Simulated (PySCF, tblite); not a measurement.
# C₄H₄O₂: changes of charge, part 3 of 3

tblite 0.8.0 and PySCF 2.14.0. Atoms count from 0. Earlier steps stand in the parts before.

## Step 16: Infrared spectrum with GFN2-xTB

The job: settings as JSON, then the geometry in Å.

```
{"job": {"kind": "ir", "xc": "GFN2-xTB", "basis": "xTB"}, "charge": -1, "multiplicity": 2}
C     -2.128404    -0.115152     0.352563
C     -0.826736     0.001350    -0.330773
C      0.393960     0.174158    -0.143220
C      1.733000     0.362256    -0.354440
O      2.371939     1.443011    -0.497106
O      2.511007    -0.852915    -0.309405
H     -2.134143    -0.948482     1.066614
H     -2.936035    -0.293273    -0.369120
H     -2.373737     0.801392     0.903232
H      3.417753    -0.543230    -0.419246
```

Standard output:

```text
mode    cm-1     km/mol
  1     -62.1      0.38
  2     116.3      1.83
  3     148.6      8.58
  4     256.6      1.69
  5     302.9     39.60
  6     375.6     72.10
  7     444.8     15.74
  8     507.8    109.12
  9     550.8      0.34
 10     725.6     11.23
 11     928.1    424.81
 12     979.3      5.19
 13    1039.2     27.63
 14    1119.1     43.01
 15    1199.2    164.50
 16    1380.8     56.24
 17    1490.7      3.44
 18    1507.5      0.64
 19    1598.3    472.20
 20    2112.6      6.59
 21    2857.2    122.20
 22    2873.1    114.58
 23    2903.0    220.11
 24    3539.2      4.96
ZPE 173.569  H(298)-E 194.898  G(298)-E 90.838 kJ/mol  S 349.02 J/(mol K)
```

The strongest bands and the atoms that carry them (share of the mass-weighted mode):

```tsv
cm⁻¹	km/mol	atoms
376	72.1	H9 71 %, C3 15 %
508	109.1	C3 63 %, H9 15 %
928	424.8	C3 37 %, C0 19 %, O5 18 %
1199	164.5	C3 34 %, O4 19 %, C1 18 %, C2 15 %
1598	472.2	C3 61 %, O4 21 %, C1 12 %
2857	122.2	H7 45 %, H6 33 %, H8 13 %
2873	114.6	H8 50 %, H6 39 %
2903	220.1	H7 46 %, H8 31 %, H6 21 %
```

## Step 17: Geometry optimisation at PBE0-D3(BJ)/def2-SVP

This step treats C4H4O2− (doublet), labelled `C[C]=C=C([O-])O` (the label fixes atoms and charge, not where charge and spin sit).

Settings changed since step 16:

```diff
@@ -1,2 +1,2 @@
-{"job": {"kind": "ir", "xc": "GFN2-xTB", "basis": "xTB"}, "charge": -1, "multiplicity": 2}
+{"job": {"xc": "PBE0", "basis": "def2-SVP", "d3": "d3bj", "grid": 1, "kind": "geom"}, "charge": -1, "multiplicity": 2}
 C     -2.128404    -0.115152     0.352563
```

Standard output:

```text
step   0  E = -304.63880889  max force = 0.041971
step   1  E = -304.64222043  max force = 0.005845
step   2  E = -304.64232600  max force = 0.007393
step   3  E = -304.64258982  max force = 0.002685
step   4  E = -304.64265113  max force = 0.000881
step   5  E = -304.64268324  max force = 0.000816
step   6  E = -304.64271062  max force = 0.000512
step   7  E = -304.64276546  max force = 0.001399
step   8  E = -304.64032046  max force = 0.009987
step   9  E = -304.64244887  max force = 0.006138
step  10  E = -304.64280648  max force = 0.003886
step  11  E = -304.64291912  max force = 0.003617
step  12  E = -304.64335314  max force = 0.002205
step  13  E = -304.64362225  max force = 0.001872
step  14  E = -304.64347583  max force = 0.003155
step  15  E = -304.64387383  max force = 0.002096
step  16  E = -304.64391069  max force = 0.001644
step  17  E = -304.64394282  max force = 0.000842
step  18  E = -304.64395302  max force = 0.000615
step  19  E = -304.64396033  max force = 0.000281
optimisation converged
```

Run time: 2.7 min. Hardware: 1 thread of Arm Neoverse N1, shared host.

Step by step: (the energy doesn't fall at every step)

```tsv
step	energy from step 0 (eV)	largest force component (eV/Å)
0	0.0000	2.1582
1	-0.0928	0.3006
2	-0.0957	0.3802
3	-0.1029	0.1381
4	-0.1046	0.0453
5	-0.1054	0.0420
6	-0.1062	0.0263
7	-0.1077	0.0719
8	-0.0411	0.5136
9	-0.0990	0.3156
10	-0.1088	0.1998
11	-0.1118	0.1860
12	-0.1237	0.1134
13	-0.1310	0.0963
14	-0.1270	0.1622
15	-0.1378	0.1078
16	-0.1388	0.0845
17	-0.1397	0.0433
18	-0.1400	0.0316
19	-0.1402	0.0144
```

Close pairs (by a distance rule), those that changed most:

```tsv
bond	before (Å)	after (Å)	change (Å)
C3–O5	1.444	1.403	-0.041
C1–C2	1.247	1.269	+0.022
C2–C3	1.369	1.388	+0.019
C0–H6	1.097	1.115	+0.018
C3–O4	1.264	1.248	-0.016
C0–H8	1.097	1.107	+0.009
C0–H7	1.098	1.107	+0.009
C0–C1	1.475	1.482	+0.008
```

The next job starts from the end point, and lists it.

```tsv
at the end point	value
point group (found at 0.08 Å tolerance)	C1
rotational constants (GHz, main isotopes)	10.516, 1.776, 1.567
⟨S²⟩	0.760
```

## Step 18: Single point (C4H4O2): PBE0-D3(BJ)/ma-def2-TZVP

Geometry: PBE0-D3(BJ)/def2-SVP, that of another charge or spin state.

The job: settings as JSON, then the geometry in Å.

```
{"job": {"kind": "sp", "xc": "PBE0", "basis": "ma-def2-TZVP", "d3": "d3bj", "grid": 2}, "charge": 0, "multiplicity": 1}
C     -2.094685     0.071369     0.428116
C     -0.859930     0.337258    -0.347727
C      0.395324     0.197731    -0.224325
C      1.780576     0.182283    -0.305803
O      2.602354     1.042337     0.070617
O      2.312491    -0.996027    -0.850493
H     -1.911498    -0.340645     1.448097
H     -2.753932    -0.647911    -0.094221
H     -2.701099     0.987974     0.556517
H      3.256994    -0.805344    -0.771306
```

Standard output:

```text
coarse grid: 9000 points
cycle   1  E = -304.8092160860  dE =  8.792e-01  |g| = 9.539e-01  |ddm| = 2.813e+00
cycle   2  E = -304.2356049733  dE =  5.736e-01  |g| = 1.933e+00  |ddm| = 3.013e+00
cycle   3  E = -304.9442173118  dE = -7.086e-01  |g| = 4.310e-01  |ddm| = 1.954e+00
cycle   4  E = -304.9797033171  dE = -3.549e-02  |g| = 1.190e-01  |ddm| = 7.634e-01
cycle   5  E = -304.9813688474  dE = -1.666e-03  |g| = 6.486e-02  |ddm| = 2.017e-01
cycle   6  E = -304.9821582577  dE = -7.894e-04  |g| = 3.060e-02  |ddm| = 7.284e-02
cycle   7  E = -304.9823965458  dE = -2.383e-04  |g| = 5.289e-03  |ddm| = 2.983e-02
cycle   8  E = -304.9824023363  dE = -5.791e-06  |g| = 1.303e-03  |ddm| = 8.574e-03
final grid: 88736 points
cycle   9  E = -304.9739157054  dE = -2.535e-05  |g| = 1.216e-02  |ddm| = 1.267e-01
cycle  10  E = -304.9738265687  dE =  8.914e-05  |g| = 2.415e-02  |ddm| = 2.467e-02
cycle  11  E = -304.9739407716  dE = -1.142e-04  |g| = 4.090e-03  |ddm| = 1.847e-02
cycle  12  E = -304.9739441953  dE = -3.424e-06  |g| = 7.607e-04  |ddm| = 4.437e-03
cycle  13  E = -304.9739442711  dE = -7.577e-08  |g| = 4.398e-04  |ddm| = 7.719e-04
cycle  14  E = -304.9739443140  dE = -4.296e-08  |g| = 1.554e-04  |ddm| = 4.797e-04
cycle  15  E = -304.9739443192  dE = -5.138e-09  |g| = 1.501e-05  |ddm| = 1.705e-04
converged SCF energy = -304.9739443192
```

Run time: 16 s. Hardware: 1 thread of Arm Neoverse N1, shared host.

## Step 19: Single point (C₄H₄O₂− (doublet), C[C]=C=C([O-])O): PBE0-D3(BJ)/ma-def2-TZVP

Geometry: PBE0-D3(BJ)/def2-SVP.

Settings changed since step 18:

```diff
@@ -1,2 +1,2 @@
-{"job": {"kind": "sp", "xc": "PBE0", "basis": "ma-def2-TZVP", "d3": "d3bj", "grid": 2}, "charge": 0, "multiplicity": 1}
+{"job": {"kind": "sp", "xc": "PBE0", "basis": "ma-def2-TZVP", "d3": "d3bj", "grid": 2}, "charge": -1, "multiplicity": 2}
 C     -2.094685     0.071369     0.428116
```

Standard output:

```text
final grid: 88736 points
cycle   1  E = -304.9265887089  dE =  4.365e-02  |g| = 3.417e-01  |ddm| = 2.123e+02
cycle   2  E = -304.8865751879  dE =  4.001e-02  |g| = 4.600e-01  |ddm| = 2.086e+02
cycle   3  E = -305.0022481575  dE = -1.157e-01  |g| = 8.933e-02  |ddm| = 1.646e+01
cycle   4  E = -305.0053572073  dE = -3.109e-03  |g| = 4.306e-02  |ddm| = 1.954e+00
cycle   5  E = -305.0064262023  dE = -1.069e-03  |g| = 1.611e-02  |ddm| = 3.347e+00
cycle   6  E = -305.0065839578  dE = -1.578e-04  |g| = 5.269e-03  |ddm| = 2.033e+00
cycle   7  E = -305.0066270178  dE = -4.306e-05  |g| = 2.575e-03  |ddm| = 2.825e+00
cycle   8  E = -305.0066346603  dE = -7.642e-06  |g| = 1.848e-03  |ddm| = 8.778e-01
cycle   9  E = -305.0066387459  dE = -4.086e-06  |g| = 9.645e-04  |ddm| = 5.532e-01
cycle  10  E = -305.0066401519  dE = -1.406e-06  |g| = 4.575e-04  |ddm| = 2.708e-01
cycle  11  E = -305.0066406492  dE = -4.973e-07  |g| = 2.375e-04  |ddm| = 5.560e-02
cycle  12  E = -305.0066407884  dE = -1.392e-07  |g| = 9.351e-05  |ddm| = 9.414e-02
cycle  13  E = -305.0066408087  dE = -2.030e-08  |g| = 6.440e-05  |ddm| = 1.248e-02
cycle  14  E = -305.0066408131  dE = -4.314e-09  |g| = 2.695e-05  |ddm| = 9.340e-03
converged SCF energy = -305.0066408131
```

It took 40 s on 1 thread of Arm Neoverse N1, shared host.

## Step 20: Single point (C4H4O2− (doublet), C[C]=C=C([O-])O): PBE0-D3(BJ)/ma-def2-TZVP in acetonitrile

Geometry: PBE0-D3(BJ)/def2-SVP.

Settings changed since step 19:

```diff
@@ -1,2 +1,2 @@
-{"job": {"kind": "sp", "xc": "PBE0", "basis": "ma-def2-TZVP", "d3": "d3bj", "grid": 2}, "charge": -1, "multiplicity": 2}
+{"job": {"kind": "sp", "xc": "PBE0", "basis": "ma-def2-TZVP", "d3": "d3bj", "grid": 2, "solvent": "acetonitrile"}, "charge": -1, "multiplicity": 2}
 C     -2.094685     0.071369     0.428116
```

Standard output:

```text
final grid: 88736 points
cycle   1  E = -305.0990054327  dE = -4.661e-03  |g| = 4.541e-02  |ddm| = 1.306e+01
cycle   2  E = -305.0980915169  dE =  9.139e-04  |g| = 6.624e-02  |ddm| = 5.382e-01
cycle   3  E = -305.1001360466  dE = -2.045e-03  |g| = 1.430e-02  |ddm| = 1.582e-01
cycle   4  E = -305.1002421311  dE = -1.061e-04  |g| = 2.411e-03  |ddm| = 5.171e-02
cycle   5  E = -305.1002502138  dE = -8.083e-06  |g| = 1.628e-03  |ddm| = 5.048e-02
cycle   6  E = -305.1002524965  dE = -2.283e-06  |g| = 7.396e-04  |ddm| = 1.851e-02
cycle   7  E = -305.1002532055  dE = -7.090e-07  |g| = 4.391e-04  |ddm| = 1.059e-02
cycle   8  E = -305.1002534139  dE = -2.084e-07  |g| = 2.768e-04  |ddm| = 5.278e-03
cycle   9  E = -305.1002535062  dE = -9.222e-08  |g| = 8.688e-05  |ddm| = 3.238e-03
cycle  10  E = -305.1002535220  dE = -1.582e-08  |g| = 7.133e-05  |ddm| = 7.553e-04
cycle  11  E = -305.1002535278  dE = -5.796e-09  |g| = 2.882e-05  |ddm| = 3.173e-04
converged SCF energy = -305.1002535278
```

Wall time 29 s (1 thread of Arm Neoverse N1, shared host).

## Step 21: Changes of charge: PBE0-D3(BJ)/ma-def2-TZVP

This step combines the energies above: geometries from PBE0-D3(BJ)/def2-SVP, zero-point and thermal terms from GFN2-xTB.

The job: settings as JSON, then the geometry in Å.

```
{"job": {"kind": "rx", "dirs": [1, -1], "geom": {"xc": "PBE0", "basis": "def2-SVP", "d3": "d3bj", "grid": 1}, "level": {"xc": "PBE0", "basis": "ma-def2-TZVP", "d3": "d3bj", "solvents": ["acetonitrile"]}}, "charge": 0, "multiplicity": 1}
C     -2.171005    -0.117322     0.392072
C     -0.753769     0.017093     0.121071
C      0.432506     0.132168    -0.102649
C      1.836937     0.346047    -0.379244
O      2.326085     1.414130    -0.640401
O      2.542910    -0.788907    -0.309248
H     -2.397076    -1.086410     0.862183
H     -2.749861    -0.046556    -0.542033
H     -2.516656     0.684154     1.062999
H      3.460431    -0.546340    -0.510891
```

Output (the driver's rows laid out field by field):

```text
ionisation and electron attachment, PBE0-D3(BJ)/ma-def2-TZVP // PBE0-D3(BJ)/def2-SVP

row 1
  change                  oxidation
  charge                  1
  multiplicity            2
  vertical_ev             10.0669
  vertical_s2             0.759
  formula                 C4H4O2
  smiles                  C/[C]=[C+]/C(=O)O
  kept                    yes
  pieces                  1
  point_group             C1
  adiabatic_electronic_ev 9.7382
  adiabatic_ev            9.6574
  free_energy_ev          9.642
  s2                      0.761
  bonds_moved             3 5 1.338 1.282; 0 1 1.449 1.421; 2 3 1.447 1.421; 1 2 1.213 1.239
  spin_on                 4 O 0.492; 1 C 0.315; 2 C 0.176
  charge_moved            4 O 0.253; 1 C 0.23; 2 C 0.133; 5 O 0.115
  vertical_back_ev        9.2375
  relaxation_parent_ev    0.5007
  relaxation_ion_ev       0.3287
  reorganisation_ev       0.8294
  solution                solvent acetonitrile, absolute_potential_v 7.4659, solvation_parent_kj -33.66, solvation_ion_kj -243.63

row 2
  change                  reduction
  charge                  -1
  multiplicity            2
  vertical_ev             -0.4681
  vertical_s2             0.752
  formula                 C4H4O2
  smiles                  C[C]=C=C([O-])O
  kept                    yes
  pieces                  1
  point_group             C1
  faults                  imaginary_mode
  adiabatic_electronic_ev -0.148
  adiabatic_ev            -0.0685
  free_energy_ev          -0.0617
  s2                      0.76
  bonds_moved             3 5 1.338 1.403; 2 3 1.447 1.388; 1 2 1.213 1.269; 3 4 1.203 1.248
  spin_on                 1 C 0.477; 3 C 0.193; 4 O 0.166
  charge_moved            1 C -0.286; 4 O -0.181; 3 C -0.138; 5 O -0.1
  vertical_back_ev        0.8897
  relaxation_parent_ev    1.0377
  relaxation_ion_ev       0.3202
  reorganisation_ev       1.3579
  solution                solvent acetonitrile, absolute_potential_v 2.1368, solvation_parent_kj -33.66, solvation_ion_kj -245.78
```

Wall time 9.4 min (1 thread of Arm Neoverse N1, shared host).

Energy taken up on oxidation, or given off on reduction (eV; adiabatic with zero-point energy):

```tsv
change	product	vertical	adiabatic	free energy	reorganisation	⟨S²⟩
oxidation (multiplicity 2)	C/[C]=[C+]/C(=O)O	10.07	9.66	9.64	0.83	0.76
reduction (multiplicity 2)	C[C]=C=C([O-])O	-0.47	-0.07	-0.06	1.36	0.76
```

On oxidation to multiplicity 2 charge changes most on O4 (+0.25 e), C1 (+0.23 e), C2 (+0.13 e); the spin sits on O4 (0.49), C1 (0.32), C2 (0.18); the bond C3–O5 goes from 1.338 to 1.282 Å; the absolute potential is 7.47 V in acetonitrile.

On reduction to multiplicity 2 charge changes most on C1 (-0.29 e), O4 (-0.18 e), C3 (-0.14 e); the spin sits on C1 (0.48), C3 (0.19), O4 (0.17); the bond C3–O5 goes from 1.338 to 1.403 Å; the absolute potential is 2.14 V in acetonitrile.

The driver flags rows whose values are rough: an imaginary mode (reduction).

## Step 22: What came out

This closing draws on all 3 parts.

| quantity | value |
| --- | --- |
| strongest single infrared mode (GFN2-xTB) | 1762 cm⁻¹, 522 km/mol |
| zero-point energy (GFN2-xTB) | 43.3 kcal/mol |
| point group | C1 |
| rotational constants (main isotopes) | 11.41, 1.75, 1.53 GHz |
| surface potential, least and greatest | -1.62 V and 2.52 V |
| ionisation energy (PBE0-D3(BJ)/ma-def2-TZVP) | vertical 10.07 eV, adiabatic 9.66 eV |
| electron affinity (PBE0-D3(BJ)/ma-def2-TZVP) | vertical -0.47 eV, adiabatic -0.07 eV (unbound: the value hangs on the basis) |

**Reading.** The strongest single mode, at 1762 cm⁻¹, moves mainly C3 and O4. Unscaled tight-binding wavenumbers are off by several per cent, some by more. Its intensities can rank the bands wrongly. Relaxing lowered the energy by 0.030 eV in 6 steps; the close pair that moved most is C2–C3, from 1.434 to 1.447 Å (PBE0/def2-SVP). No frequency check was run at this level, so the end point may be a saddle. By nearest atom (PBE0/ma-def2-TZVP), the HOMO sits on O4 30 %; C1, C2 about 29 % each and the LUMO on C1, C3 about 26 % each; O4 19 %. At PBE0-D3(BJ)/ma-def2-TZVP, relaxation with the zero-point term after oxidation moves the energy taken up from 10.07 eV (vertical) to 9.66 eV (adiabatic, with zero-point energy). At PBE0-D3(BJ)/ma-def2-TZVP, relaxation with the zero-point term after reduction moves the energy given off from -0.47 eV (vertical) to -0.07 eV (adiabatic, with zero-point energy). The driver flags rows whose values are rough: an imaginary mode (reduction).
